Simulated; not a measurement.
Input file:

```yaml
crystal:
  periodic: [false, false, false]
  atoms:
    - {symbol: Ge, position_ang: [-0.919248, 0.000000, 0.000000]}
    - {symbol: H, position_ang: [-1.430698, 1.446599, 0.000000]}
    - {symbol: H, position_ang: [-1.430698, -0.723300, 1.252792]}
    - {symbol: H, position_ang: [-1.430698, -0.723299, -1.252792]}
    - {symbol: H, position_ang: [1.053752, 0.000000, 0.000000]}
    - {symbol: Si, position_ang: [2.493752, 0.000000, 0.000000]}
basis:
  gaussian: {orbitals: cc-pVDZ}
magnetization: {spin_polarized: false, initial_magnetization: 2}
correlation: {method: bccd, electrons: outside_noble_gas}
```

```sh
$ dft run in.yaml --threads 1 --pin off --events-out ev --progress --plain --max-ram 2393MiB
```

(1) Roughly how long does this take on 1 thread of AMD EPYC 9R05, shared host, and how much host memory?

```
684 factors; integrals over basis functions are off by at most 1.1e-3 eV
mean field evaluation 1: about -64392.9437 eV, gradient 1.2e1 eV
mean field evaluation 2: about -64392.9470 eV, gradient 1.2e1 eV
mean field evaluation 4: about -64393.8084 eV, gradient 1.3e0 eV
mean field evaluation 8: about -64393.8182 eV, gradient 3.7e-4 eV
mean field evaluation 16: about -64392.5707 eV, gradient 1.1e1 eV
mean field evaluation 32: about -64393.6594 eV, gradient 1.5e0 eV
mean field evaluation 64: about -64393.6550 eV, gradient 1.2e-1 eV
mean field -64393.81817289 eV, -2366.4291701562 hartree, gradient 2.9e-6 eV, S^2 2.000000; 7 other end points of the search recorded, 0 dependent functions left out
mean field evaluation 96: about -64393.9564 eV, gradient 1.2e0 eV
mean field evaluation 128: about -64393.8658 eV, gradient 2.5e-1 eV
determinant -64393.81817289 eV, -2366.4291701562 hartree, with singles and doubles -64399.97698907 eV, -2366.6555024761 hartree
determinant -64393.65535677 eV, -2366.4231867740 hartree, with singles and doubles -64399.71824351 eV, -2366.6459937521 hartree
determinant -64393.81817289 eV, -2366.4291701562 hartree, with singles and doubles -64399.97710658 eV, -2366.6555067946 hartree
determinant -64393.65535677 eV, -2366.4231867740 hartree, with singles and doubles -64399.71802236 eV, -2366.6459856250 hartree
19 core orbitals not correlated: weight in the atoms' cores, before any rotation towards them, 1.000 or more for the frozen orbitals, at most 0.000 for the correlated occupied ones
reference -64393.81817289 eV, -2366.4291701562 hartree; 7, 5 occupied and 39, 41 virtual orbitals, 684 factors
second order -4.79427136 eV of doubles, -0.08626112 eV of singles
cycle   1  -6.16132992 eV  change   -2.4e-3 eV  update   1.4e-2
cycle   2  -6.15820008 eV  change    3.1e-3 eV  update   4.3e-3
cycle   3  -6.15688671 eV  change    1.3e-3 eV  update   3.1e-3
cycle   4  -6.15622389 eV  change    6.6e-4 eV  update   2.1e-3
cycle   5  -6.15680123 eV  change   -5.8e-4 eV  update   1.2e-3
cycle   6  -6.15660079 eV  change    2.0e-4 eV  update   4.8e-4
cycle   7  -6.15658250 eV  change    1.8e-5 eV  update   1.8e-4
cycle   8  -6.15659509 eV  change   -1.3e-5 eV  update   8.7e-5
cycle   9  -6.15658617 eV  change    8.9e-6 eV  update   4.3e-5
cycle  10  -6.15658215 eV  change    4.0e-6 eV  update   1.9e-5
cycle  11  -6.15658239 eV  change   -2.4e-7 eV  update   7.0e-6
Total energy: -64399.97475529 eV, -2366.6554203861 hartree
```

Answers

(1) 4.5 s wall and 0.21 GiB.
